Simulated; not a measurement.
Input file:

```yaml
crystal:
  periodic: [false, false, false]
  atoms:
    - {symbol: Ge, position_ang: [-0.018865, 0.000013, 1.213910]}
    - {symbol: As, position_ang: [0.045523, -0.000034, -1.211962]}
    - {symbol: H, position_ang: [0.727031, -1.247104, 1.716006]}
    - {symbol: H, position_ang: [0.715777, 1.253763, 1.716177]}
    - {symbol: H, position_ang: [-1.449276, -0.006411, 1.776671]}
    - {symbol: H, position_ang: [-1.009541, -1.094238, -1.302755]}
    - {symbol: H, position_ang: [-1.008269, 1.095597, -1.303058]}
basis:
  gaussian: {orbitals: cc-pVDZ, point_charges: [{charge: -1.00, position_ang: [3.794, 0.380, 0.214]}]}
magnetization: {spin_polarized: true, initial_magnetization: 0}
hamiltonian: {xc: {name: B3LYP}}
correlation: {method: ccsd, electrons: outside_noble_gas}
scf: {lower_state_search: off}
output: {forces: true}
```

```sh
$ dft run in.yaml --threads 1 --pin off --events-out ev --progress --plain --max-ram 2393MiB
```

Log:

```
these checks for a lower state are left out or cut short: starts, cluster_reference, orbital_swaps, neighbouring_geometries, increment
870 factors; integrals over basis functions are off by at most 1.1e-3 eV
mean field evaluation 1: about -117441.5233 eV, gradient 8.2e0 eV
mean field evaluation 2: about -117441.5580 eV, gradient 8.1e0 eV
mean field evaluation 4: about -117442.0171 eV, gradient 1.2e0 eV
mean field evaluation 8: about -117442.0300 eV, gradient 1.4e-2 eV
mean field evaluation 16: about -117442.0300 eV, gradient 2.8e-6 eV
mean field -117442.02997094 eV, -4315.9149963651 hartree, gradient 2.8e-6 eV, S^2 0.000000; 0 other end points of the search recorded, 0 dependent functions left out
28 core orbitals not correlated: weight in the atoms' cores, before any rotation towards them, 0.999 or more for the frozen orbitals, at most 0.000 for the correlated occupied ones
reference -117346.11304119 eV, -4312.3901142115 hartree; 7, 7 occupied and 44, 44 virtual orbitals, 870 factors
second order -6.17304014 eV of doubles, -0.28550428 eV of singles
cycle   1  -7.22043707 eV  change   -7.7e-1 eV  update   6.5e-2
cycle   2  -7.49077182 eV  change   -2.7e-1 eV  update   2.1e-2
cycle   3  -7.51388090 eV  change   -2.3e-2 eV  update   5.1e-3
cycle   4  -7.51434310 eV  change   -4.6e-4 eV  update   1.6e-3
cycle   5  -7.51404525 eV  change    3.0e-4 eV  update   4.2e-4
cycle   6  -7.51391417 eV  change    1.3e-4 eV  update   1.3e-4
cycle   7  -7.51391574 eV  change   -1.6e-6 eV  update   3.4e-5
cycle   8  -7.51392238 eV  change   -6.6e-6 eV  update   1.0e-5
cycle   9  -7.51392086 eV  change    1.5e-6 eV  update   3.6e-6
cycle  10  -7.51392053 eV  change    3.3e-7 eV  update   9.7e-7
the calculation of the forces begins
Total energy: -117353.62696172 eV, -4312.6662456978 hartree
Atom 0 at    -0.018865     0.000013     1.213910 Å, force     0.759293     0.101715     0.044635 eV/Å
Atom 1 at     0.045523    -0.000034    -1.211962 Å, force     0.464625     0.004115    -0.239334 eV/Å
Atom 2 at     0.727031    -1.247104     1.716006 Å, force    -0.083706    -0.108603     0.065530 eV/Å
Atom 3 at     0.715777     1.253763     1.716177 Å, force    -0.092825     0.059289     0.054661 eV/Å
Atom 4 at    -1.449276    -0.006411     1.776671 Å, force    -0.308402    -0.025685     0.088150 eV/Å
Atom 5 at    -1.009541    -1.094238    -1.302755 Å, force    -0.287833    -0.154793    -0.029049 eV/Å
Atom 6 at    -1.008269     1.095597    -1.303058 Å, force    -0.251656     0.139963    -0.027671 eV/Å
Dipole moment:     0.296421     0.040757     0.067382 e Å
Checks for a lower state left out: starts, cluster_reference, orbital_swaps, neighbouring_geometries, increment
```

Forces (eV/Å):
```
Ge   0.759  0.102  0.045
As   0.465  0.004 -0.239
H   -0.084 -0.109  0.066
H   -0.093  0.059  0.055
H   -0.308 -0.026  0.088
H   -0.288 -0.155 -0.029
H   -0.252  0.140 -0.028
```

Ran on 1 thread of Arm Neoverse V1, shared host: 20 s wall, 0.31 GiB peak host memory.
